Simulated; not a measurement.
Bulk modulus B0 (GPa) of 24 elemental metals, computed with r²SCAN (plane waves, PAW) and with HSE06 (plane waves, PAW). The set holds measured phases with no doubt noted on the run or the magnetic state but for the caveats below. 1 more of the class has both values but isn't in it, for one of these reasons: built or high-temperature cells, doubts on the run or the magnetic state, unlike cells, values of zero, layered or molecular crystals. Solids without a value at one level (not run, failed, or a magnetic order lost), or held back for tests, aren't counted.

All rows, in order of the shift (worked out from unrounded values):

```csv
solid,r²SCAN,HSE06,shift (%)
fcc Cu,162,129,-21
fcc Ni,218,180,-17.4
fcc Ag,104,86.5,-16.6
fcc Al,92.8,82.6,-11.0
fcc Pd,185,175,-5.3
bcc Ba,8.39,7.98,-4.9
fcc Au,154,146,-4.8
fcc Pb,43.7,42.2,-3.6
fcc Ca,17.9,17.3,-3.6
bcc Fe,170,166,-2.5
fcc Sr,11.7,11.5,-2.2
bcc Na,7.66,7.53,-1.7
bcc Ta,201,198,-1.4
bcc K,3.44,3.47,+0.9
fcc Pt,271,277,+1.9
bcc Li,13.1,13.4,+2.5
bcc Rb,2.64,2.70,+2.5
fcc Rh,282,291,+3.2
bcc Nb,173,180,+3.6
bcc Cs,1.85,1.92,+4.0
bcc W,320,335,+4.7
fcc Ir,377,397,+5.4
bcc V,194,207,+6.9
bcc Mo,271,293,+8.0
```

The shift from r²SCAN to HSE06 has a median of -1.5 %, and eight in ten lie between -14.9 % and +5.2 %; HSE06 is the larger in 11 of 24. Each level is at its own cell, so the shift holds the change of volume too.

The program's runs of these crystals have no spin polarisation, but for bcc Fe, fcc Ni. A magnetic state wasn't tried for fcc Pd, bcc V, fcc Pt, fcc Rh with meta-GGA or hybrid levels, which favour moments.

Density-functional runs with spin start from parallel moments for bcc Fe, parallel moments for fcc Ni.

Spin–orbit coupling is left out, also for the solids with elements from indium on (bcc Ta, fcc Pt, bcc Ba, bcc W, fcc Ir, bcc Cs, fcc Pb, fcc Au); its size isn't shown.

Each level is taken at its own relaxed cell. The program's density-functional and Hartree–Fock values are scalar-relativistic unless marked +SOC, with PAW data made under PBE.
